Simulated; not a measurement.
`CC1(C)COC1` + `O/C=C\Cl` → `C/C(Cl)=C\O` + `CC1COC1`  (formal exchange of groups at a C–C bond)

Isolated molecules relaxed with PBE0-D4/def2-TZVP; ΔE leaves out vibrations. CCSD(T)/CBS is the MP2 limit (def2-TZVPP, def2-QZVPP) plus CCSD(T) − MP2 in def2-TZVPP, frozen cores. Double bonds are as drawn, so ΔE can hold a change between cis and trans. DFT in def2-TZVPP. Each species was taken in one conformer, which may not be the lowest.

```
             level  ΔE (kcal/mol)  difference from CCSD(T)/CBS
            PBE-D4            2.6                         -0.9
         r2SCAN-D4            3.1                         -0.4
           ωB97X-V            3.2                         -0.3
            B2PLYP            2.6                         -0.9
            r2SCAN            3.0                         -0.5
     HF/def2-TZVPP            2.2                         -1.3
CCSD(T)/def2-TZVPP            3.6                          0.1
     HF/def2-QZVPP            2.3                         -1.2
    MP2/def2-QZVPP            3.7                          0.2
SCS-MP2/def2-QZVPP            3.2                         -0.3
       CCSD(T)/CBS            3.5                            0
```

Largest T1 diagnostic among the species: 0.012.

In def2-TZVPP, CCSD(T) changes the Hartree–Fock value by +1.4 kcal/mol (the triples alone add +0.2 kcal/mol) and MP2 changes it by +1.5 kcal/mol. The D4 term adds +1.0 kcal/mol with B3LYP and +0.5 kcal/mol with PBE0; it sums over pairs of atoms, weighted by their polarisabilities, and B3LYP, whose exchange is more repulsive, gets the larger term.

B3LYP here is the variant with VWN-RPA as its local correlation; programs differ in this.

CCSD(T)/CBS has its own doubt, a few kJ/mol and more with outer-core shells, so smaller differences from it don't rank the levels.

Wall times of runs on species here (7 to 16 atoms): PBE-D4/def2-TZVPP single point (4 runs), 2 to 8 s each on 2 to 4 threads, plus one NVIDIA H100 GPU for one of the runs; PBE0-D4/def2-TZVP vibrational analysis (3 runs), 75 s to 3.3 min each on 2 to 4 threads, plus one NVIDIA H100 GPU for one of the runs. They ran on various AMD EPYC, Arm Neoverse and Intel Xeon processors. The hosts and some GPUs were shared, so the times are rough. The program was a development build.
